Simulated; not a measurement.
Relaxing NbRh2

Theory: DFT PBE, scalar-relativistic, plane waves, PAW.

NbRh2 was placed on the MoSi2 (C11b) structure type (I4/mmm, No. 139), with Nb in place of Mo, Rh in place of Si, at a guessed volume.

The final relaxation ran on this input, with the default PAW datasets:

```yaml
crystal:
  lattice:
    - [-1.6285722981, 1.6285722981, 4.4365957852]
    - [1.6285722981, -1.6285722981, 4.4365957852]
    - [1.6285722981, 1.6285722981, -4.4365957852]
  atoms:
    - { symbol: Nb, position: [0.0, 0.0, 0.0] }
    - { symbol: Rh, position: [0.6542849976, 0.6542849976, 0.0] }
    - { symbol: Rh, position: [0.3457150024, 0.3457150024, 0.0] }
basis:
  ecutwfc: 420
kpoints:
  mp_grid: { grid: [20, 20, 20] }
hamiltonian:
  xc: pbe
scf:
  occupations: { method: gaussian, width: 0.1 }
output:
  forces: true
  stress: true
  eigenvalues: true
relax:
  adjacent_minimum: "off"
  f_tol: 0.01
  max_steps: 80
  cell: { stress_tol: 0.05 }
```

Launched as:

```bash
dft run input.yaml --threads 1 --pin off --max-ram 2560MiB --backend cpu --events-out ev --progress --plain --runs-dir out
```

The run took 4.1 min on 1 thread of Arm Neoverse V2, with other jobs on the host, peak memory 0.87 GiB.

End of the output:

```
SCF converged after 8 iterations
Free energy (F): -17358.966294 eV
Harris-Foulkes:  -17358.966294 eV  (|F-HF|=0.00e0)
Internal energy: -17358.945872 eV  (E = F + TS)
E sigma→0 (E₀):  -17358.956083 eV
Entropy (-TS):   -0.020422 eV (-6.807 meV/atom)
Fermi energy:    19.747730 eV
--- Per-component energies (eV) ---
  E_band       = -294.646680
  E_kinetic    = 1542.592633
  E_local      = -4170.161349  (includes V_loc(G=0)·N_el)
  E_nonlocal   = 830.012752
  E_hartree    = 1462.426786
  E_xc         = -619.544274
  E_vxc        = -770.265505  (∫ρ·V_xc dr)
  E_paw        = -10248.185650  (= ΣΔE_a)
  E_vpaw       = -651.680541  (= ΣTr[D̂ρ^β])
  E_aug_tail   = 0.001760  (compensation charges beyond the density's cutoff)
  E_ewald      = -6156.088529
  E_smearing   = -0.020422  (= −TS)
  E_closure    = 0.000000  (closes the sum)
  Σ components = -17358.966294   (vs F -17358.966294, Δ=0.00e0)
--- Forces (eV/Å), atoms counted from 1 ---
  atom   1  Nb     0.00000000     0.00000000     0.00000000
  atom   2  Rh     0.00000000     0.00000000     0.00046724
  atom   3  Rh     0.00000000     0.00000000    -0.00046724
  max |Σ_I F_I| component: 1.39e-17 eV/Å
--- Stress (GPa, compression-positive) ---
        0.004815       0.000000       0.000000
        0.000000       0.004815       0.000000
        0.000000       0.000000       0.014027
  P = ⅓ Tr σ = 0.0079 GPa (0.079 kbar)
--- Relaxed structure (5 steps of the walk, 4 accepted, 1 SCFs on fresh bases) ---
  F+E_penalty+E_count = -17358.96629357 eV   max|allowed force component| = 4.672e-4 eV/Å   (the final SCF, on the basis selected at the relaxed cell)
  cell:  # Å, volume = 47.1242 Å³
    - [-1.624685, 1.624685, 4.463195]
    - [1.624685, -1.624685, 4.463195]
    - [1.624685, 1.624685, -4.463195]
  atoms:
    - { symbol: Nb, position: [0.000000, 0.000000, 0.000000] }
    - { symbol: Rh, position: [0.653870, 0.653870, 0.000000] }
    - { symbol: Rh, position: [0.346130, 0.346130, 0.000000] }
```

Absolute energies hang on the potentials; compare differences alone.

The result has space group I4/mmm (No. 139). Nb is coordinated by 8 Rh at 2.68 Å, 2 Rh at 3.09 Å and 4 Nb at 3.25 Å; Rh has 4 Nb at 2.68 Å, 5 Rh at 2.75–2.87 Å, 1 Nb at 3.09 Å and 4 Rh at 3.25 Å.

Against the elements it lies at -0.30 eV/atom. The zero of energy is the elements' standard structures at the same level; no fitted shifts are applied.

For metals, differences of a few meV/atom aren't resolved.

Symmetry constrained the relaxation, so the result can be a saddle point.